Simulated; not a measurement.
Two isomers of C4H8N2: A = `C=C(C)NC=N`, B = `C#CN(C)CN`.

Gas-phase electronic energies from the program, PBE0-D4/def2-TZVP geometries. CCSD(T)/CBS is the MP2 limit (def2-TZVPP, def2-QZVPP) plus CCSD(T) − MP2 in def2-TZVPP, frozen cores. DFT in def2-TZVPP. B3LYP here is the variant with VWN-RPA as its local correlation; programs differ in this. Each species was taken in one conformer, which may not be the lowest.

Question: Which is lower in electronic energy at CCSD(T)/CBS, and by how much? (Best estimate.)

Answer: The calculation gave: A, by 156.7 kJ/mol.

Question: Give E(B) − E(A) in kJ/mol with MP2/def2-TZVPP, B3LYP-D4, PBE-D4, B3LYP, ωB97M-V, PBE0-D4, CCSD(T)/def2-TZVPP. (An estimate is asked.)

Answer: Computed: MP2/def2-TZVPP 148.6, B3LYP-D4 168.7, PBE-D4 175.2, B3LYP 167.2, ωB97M-V 160.8, PBE0-D4 170.3, CCSD(T)/def2-TZVPP 156.7. None reverses the order clearly.

Largest T1 diagnostic: 0.013.

From PBE to PBE0 (25 % exact exchange), in def2-TZVPP and without D4, E(B) − E(A) moves by −4.6 kJ/mol.

Wall times of runs on species here (14 atoms): PBE-D4/def2-TZVPP single point (2 runs), 3 to 3.4 s each; CCSD(T)/def2-TZVPP single point (2 runs), 16 to 18 min each. They ran on 4 threads of Arm Neoverse V1 or Arm Neoverse V2. The hosts were shared with other jobs. The program was a development build.
